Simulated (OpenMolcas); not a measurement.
**[CH3]− (SMILES [CH3-]): a chain of runs**

Aim: a series of 9 runs (HF/cc-pVTZ, CASSCF(8,7)/cc-pVTZ, CASPT2(8,7)/cc-pVTZ, CASPT2[IPEA 0](8,7)/cc-pVTZ, SC-NEVPT2(8,7)/cc-pVTZ, PC-NEVPT2(8,7)/cc-pVTZ, MC-PDFT[tPBE](8,7)/cc-pVTZ, MC-PDFT[ftPBE](8,7)/cc-pVTZ, and more) of [CH3]−. 

The results are computed with OpenMolcas 26.06.

## Step 1: The molecule

The species is [CH3]− (4 atoms), meant as a singlet with charge -1. SMILES: `[CH3-]`. The C1–H3 distance was set to 2.444 Å, away from the relaxed value. At this shape a bond of the SMILES string is far longer than usual.

Bond lengths: C1–H2 1.111 Å, C1–H4 1.111 Å. Angles: H2–C1–H4 104.7°.

## Step 2: The energy at HF/cc-pVTZ (run 1)

step1.inp reads:

```
&gateway
 baslib=$CurrDir
 basisset
 C.cc-pVTZ....
 C1 0.617976 -0.212774 1.352043 angstrom
 End of Basis
 basisset
 H.cc-pVTZ....
 H2 0.898876 0.842596 1.556083 angstrom
 H3 -0.783290 -0.107350 -0.647820 angstrom
 H4 1.559416 -0.694984 1.012173 angstrom
 End of Basis

&seward

&scf
 charge=-1
 prorbitals=1
```

The basis set cc-pVTZ is read from a file made from the Basis Set Exchange's data (not shown).

Launch:

```console
$ export MOLCAS_MEM=1860
$ pymolcas step1.inp > step1.log
```

Output:

```text
--- Start Module: gateway ---
[...]
--- Stop Module: gateway /rc=_RC_ALL_IS_WELL_ ---
--- Start Module: seward ---
[...]
      Basis functions           72
--- Stop Module: seward /rc=_RC_ALL_IS_WELL_ ---
[...]
--- Start Module: scf ---
[...]
       Convergence after  16 Iterations
[...]
::    Total SCF energy                                -39.3868678930
[...]
      Total spin, S                                     0.0000000000
[...]
      Total electronic charge=   10.000000
      Total            charge=   -1.000000
[...]
      Dipole Moment (debye):
      Origin of the operator (angstrom)=    0.6060   -0.1673    1.2088
                   X=  5.4928E+00               Y=  5.0563E-01               Z=  5.2415E+00           Total=  7.6092E+00
      Center of Charge (angstrom)
[...]
--- Stop Module: scf /rc=_RC_ALL_IS_WELL_ ---
[...]
```

Wall time 3.6 s (1 thread of Arm Neoverse V2, shared host); peak memory 0.42 GiB.

## Step 3: The energy at CASSCF(8,7)/cc-pVTZ (run 2)

step2.inp reads:

```
&GATEWAY
BasLib
$CurrDir
BasisSet
C.cc-pVTZ....
C1 0.617976 -0.212774 1.352043 angstrom
End of Basis
BasisSet
H.cc-pVTZ....
H2 0.898876 0.842596 1.556083 angstrom
H3 -0.783290 -0.107350 -0.647820 angstrom
H4 1.559416 -0.694984 1.012173 angstrom
End of Basis
&SEWARD
&RASSCF
FileOrb
$CurrDir/step1.ScfOrb
Spin
1
Nactel
8 0 0
Inactive
1
Ras2
7
OrbListing
NoCore
OrbAppear
Compact
```

The basis set cc-pVTZ is read from a file made from the Basis Set Exchange's data (not shown).

Launch:

```console
$ export MOLCAS_MEM=1860
$ pymolcas step2.inp > step2.log
```

Output:

```text
--- Start Module: gateway ---
[...]
--- Stop Module: gateway /rc=_RC_ALL_IS_WELL_ ---
--- Start Module: seward ---
[...]
      Basis functions           72
--- Stop Module: seward /rc=_RC_ALL_IS_WELL_ ---
[...]
--- Start Module: rasscf ---
[...]
      Number of active orbitals                  7
[...]
      Spin quantum number                      0.0
[...]
      Active orbitals                            7
[...]
      Number of CSFs                           490
[...]
      Number of root(s) required                 1
[...]
      Convergence after 17 iterations
[...]
      printout of CI-coefficients larger than  0.05 for root  1
      energy=     -39.461482
      conf/sym  1111111     Coeff  Weight
             1  2222000   0.94235 0.88802
             3  2220200  -0.29118 0.08479
           145  2022002  -0.06674 0.00445
           159  ud220ud   0.08709 0.00758
           174  0222020  -0.06633 0.00440
      Natural orbitals and occupation numbers for root  1
      sym 1:   1.977537   1.975937   1.994877   1.822846   0.181025   0.024195   0.023582
      ************************************************************************************************************************
      *                                                    Final results                                                     *
[...]
::    RASSCF root number  1 Total energy:    -39.46148198
[...]
      Total electronic charge=   10.000000
      Total            charge=   -1.000000
[...]
      Dipole Moment (debye):
      Origin of the operator (angstrom)=    0.6060   -0.1673    1.2088
                   X=  3.3018E+00               Y=  5.6015E-01               Z=  2.4265E+00           Total=  4.1357E+00
      Center of Charge (angstrom)
[...]
--- Stop Module: rasscf /rc=_RC_ALL_IS_WELL_ ---
[...]
```

It took 5.7 s on 1 thread of Arm Neoverse V2, shared host; peak memory 0.42 GiB.

Runs 3 to 4 aren't shown in full; the table further down has their settings and results.

## Step 4: A single-point energy at SC-NEVPT2(8,7)/cc-pVTZ (run 5)

step5.inp reads:

```
&GATEWAY
  BASLIB = $CurrDir
  BASISSET
  C.cc-pVTZ....
  C1 0.617976 -0.212774 1.352043 angstrom
  End of Basis
  BASISSET
  H.cc-pVTZ....
  H2 0.898876 0.842596 1.556083 angstrom
  H3 -0.783290 -0.107350 -0.647820 angstrom
  H4 1.559416 -0.694984 1.012173 angstrom
  End of Basis

&SEWARD

&RASSCF
  FILEORB = $CurrDir/step2.RasOrb
  SPIN = 1
  NACTEL = 8 0 0
  INACTIVE = 1
  RAS2 = 7
  ORBLISTING = NoCore
  ORBAPPEAR = Compact

&CASPT2
  SC-NEVPT2
  FROZEN = 1
```

The basis set cc-pVTZ is read from a file made from the Basis Set Exchange's data (not shown).

Launch:

```console
$ export MOLCAS_MEM=1860
$ pymolcas step5.inp > step5.log
```

Output:

```text
--- Start Module: gateway ---
[...]
--- Stop Module: gateway /rc=_RC_ALL_IS_WELL_ ---
[...]
      Basis functions           72
[...]
      Number of active orbitals                  7
[...]
      Spin quantum number                      0.0
[...]
      Active orbitals                            7
[...]
      Number of CSFs                           490
[...]
      Number of root(s) required                 1
[...]
      Convergence after  6 iterations
[...]
      printout of CI-coefficients larger than  0.05 for root  1
      energy=     -39.461482
      conf/sym  1111111     Coeff  Weight
             1  2222000   0.94234 0.88801
             3  2220200  -0.29120 0.08480
           145  2022002  -0.06673 0.00445
           159  ud220ud   0.08709 0.00758
           174  0222020  -0.06633 0.00440
      Natural orbitals and occupation numbers for root  1
      sym 1:   1.977538   1.975938   1.994878   1.822828   0.181043   0.024196   0.023580
      ************************************************************************************************************************
      *                                                    Final results                                                     *
[...]
::    RASSCF root number  1 Total energy:    -39.46148198
[...]
      Total electronic charge=   10.000000
      Total            charge=   -1.000000
[...]
      Dipole Moment (debye):
      Origin of the operator (angstrom)=    0.6060   -0.1673    1.2088
                   X=  3.3017E+00               Y=  5.6019E-01               Z=  2.4262E+00           Total=  4.1354E+00
      Center of Charge (angstrom)
[...]
      E2 (Variational):          -0.1263107935
[...]
      E2 (Variational):          -0.1233743717
      Total energy:             -39.5848563539
[...]
      Reference weight:           0.96133
[...]
::    SC-NEVPT2 Root  1     Total energy:    -39.58485635
[...]
```

Run time: 4.5 s. Hardware: 1 thread of Arm Neoverse V2, shared host; peak memory 0.42 GiB.

Runs 6 to 8 aren't shown in full; the table further down has their settings and results.

## Step 5: The energy at MRCI(8,7)/cc-pVTZ (run 9)

step9.inp reads:

```
* CH3 MRCI

&GATEWAY
 BasLib=$CurrDir
 BasisSet
 C.cc-pVTZ....
 C1 0.617976 -0.212774 1.352043 angstrom
 End of Basis
 BasisSet
 H.cc-pVTZ....
 H2 0.898876 0.842596 1.556083 angstrom
 H3 -0.783290 -0.107350 -0.647820 angstrom
 H4 1.559416 -0.694984 1.012173 angstrom
 End of Basis

&SEWARD

&RASSCF
 FileOrb=$CurrDir/step2.RasOrb
 Spin=1
 Nactel=8 0 0
 Inactive=1
 Ras2=7
 OrbListing=NoCore
 OrbAppear=Compact

&MOTRA
 LumOrb
 Frozen=1

&GUGA
 Electrons=8
 Spin=1
 Inactive=0
 Active=7
 CIAll=1

&MRCI
 SDCI
```

The basis set cc-pVTZ is read from a file made from the Basis Set Exchange's data (not shown).

Launch:

```console
$ export MOLCAS_MEM=1860
$ pymolcas step9.inp > step9.log
```

Output:

```text
--- Start Module: gateway ---
[...]
      Basis functions           72
[...]
      Number of active orbitals                  7
[...]
      Spin quantum number                      0.0
[...]
      Active orbitals                            7
[...]
      Number of CSFs                           490
[...]
      Number of root(s) required                 1
[...]
      Convergence after  6 iterations
[...]
      printout of CI-coefficients larger than  0.05 for root  1
      energy=     -39.461482
      conf/sym  1111111     Coeff  Weight
             1  2222000   0.94234 0.88801
             3  2220200  -0.29120 0.08480
           145  2022002  -0.06673 0.00445
           159  ud220ud   0.08709 0.00758
           174  0222020  -0.06633 0.00440
      Natural orbitals and occupation numbers for root  1
      sym 1:   1.977538   1.975938   1.994878   1.822828   0.181043   0.024196   0.023580
      ************************************************************************************************************************
      *                                                    Final results                                                     *
[...]
::    RASSCF root number  1 Total energy:    -39.46148198
[...]
      Dipole Moment (debye):
      Origin of the operator (angstrom)=    0.6060   -0.1673    1.2088
                   X=  3.3017E+00               Y=  5.6019E-01               Z=  2.4262E+00           Total=  4.1354E+00
      Center of Charge (angstrom)
[...]
--- Start Module: guga ---
[...]
       (But an ACPF correction will be computed)
       USE THE DEFAULT ACPF G-VALUE GFAC=  0.25000000000000000
[...]
                      CI ENERGY:   -39.61244300
[...]
                ACPF CORRECTION:    -0.00743712
[...]
     ACPF CORRECTION:     -0.00743712
[...]
  CI State   1     Total energy:    -39.61244300     QDav:     -0.01008173     QACPF:     -0.00743712
[...]
```

It took 3.4 min on 1 thread of Arm Neoverse V2, shared host; peak memory 0.42 GiB.

## Step 6: All runs side by side

| run | level | active rule | inactive | energy (Eh) | wall time |
| --- | --- | --- | --- | --- | --- |
| 1 | HF/cc-pVTZ | – | – | -39.386868 | 3.6 s |
| 2 | CASSCF(8,7)/cc-pVTZ | full valence | 1 | -39.461482 | 5.7 s |
| 3 | CASPT2(8,7)/cc-pVTZ | full valence | 1 | -39.596867 | 4.5 s |
| 4 | CASPT2[IPEA 0](8,7)/cc-pVTZ | full valence | 1 | -39.598779 | 4.8 s |
| 5 | SC-NEVPT2(8,7)/cc-pVTZ | full valence | 1 | -39.584856 | 4.5 s |
| 6 | PC-NEVPT2(8,7)/cc-pVTZ | full valence | 1 | -39.587793 | 4.5 s |
| 7 | MC-PDFT[tPBE](8,7)/cc-pVTZ | full valence | 1 | -39.648620 | 4.8 s |
| 8 | MC-PDFT[ftPBE](8,7)/cc-pVTZ | full valence | 1 | -39.667637 | 4.8 s |
| 9 | MRCI(8,7)/cc-pVTZ | full valence | 1 | -39.612443 | 3.4 min |

## Step 7: What came out

| quantity | value |
| --- | --- |
| run 9, MRCI(8,7)/cc-pVTZ: total energy | -39.61244 Eh |

What this shows: Below the HF energy at the same shape and in the same basis (cc-pVTZ): CASSCF(8,7) -74.6 mEh; CASPT2(8,7) -210.0 mEh; CASPT2[IPEA 0](8,7) -211.9 mEh; SC-NEVPT2(8,7) -198.0 mEh; PC-NEVPT2(8,7) -200.9 mEh; MRCI(8,7) -225.6 mEh. Active-space methods hold only the correlation inside their space unless a perturbation or CI step follows. All runs together took 4.1 min, the longest 3.4 min.
